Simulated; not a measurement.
in.yaml

```yaml
crystal:
  periodic: [false, false, false]
  atoms:
    - {symbol: O, position_ang: [-1.064798, 0.002370, 0.000000]}
    - {symbol: H, position_ang: [-1.314107, 0.928945, 0.000000]}
    - {symbol: H, position_ang: [0.083202, 0.002370, 0.000000]}
    - {symbol: N, position_ang: [1.199202, 0.002370, 0.000000]}
    - {symbol: H, position_ang: [1.468284, -1.001857, 0.000000]}
basis:
  gaussian: {orbitals: STO-3G}
magnetization: {spin_polarized: false, initial_magnetization: 2}
correlation: {active_space: {ras: {orbitals: [6, 2, 3], electrons: 34, max_holes: 2, max_particles: 2}, fixed_orbitals: true}}
output: {forces: true}
```

```sh
$ dft run in.yaml --threads 1 --pin off --events-out ev --progress --plain --max-ram 2393MiB
```

Question: One thing in this input was set wrong on purpose, beside settings that are merely unusual. What is the gravest fault, and what does the program do?

Answer: Electron count of the space is wrong. How the run ends: stopped by an error.
```
172 factors; integrals over basis functions are off by at most 3.2e-5 eV
mean field evaluation 1: about -3512.7716 eV, gradient 1.8e1 eV
mean field evaluation 2: about -3512.8352 eV, gradient 1.8e1 eV
mean field evaluation 4: about -3514.3094 eV, gradient 1.3e0 eV
mean field evaluation 8: about -3514.4274 eV, gradient 2.0e-1 eV
mean field evaluation 16: about -3506.7854 eV, gradient 2.5e1 eV
mean field evaluation 32: about -3513.8090 eV, gradient 5.8e-1 eV
mean field evaluation 64: about -3513.7655 eV, gradient 2.7e-5 eV
mean field -3514.42621829 eV, -129.1527813586 hartree, gradient 1.2e-6 eV, S^2 2.000000; 10 other end points of the search recorded, 0 dependent functions left out
reference -3514.42621829 eV, -129.1527813586 hartree; 10, 8 occupied and 3, 5 virtual orbitals, 172 factors
Error: 34 electrons in 11 orbitals form no window around the highest filled level of the reference
```

Run time: the run behind this (5 atoms in its input) lasted 0.15 s of wall time on one thread of Arm Neoverse V1. The host was shared, so the time is rough. The program was a development build.
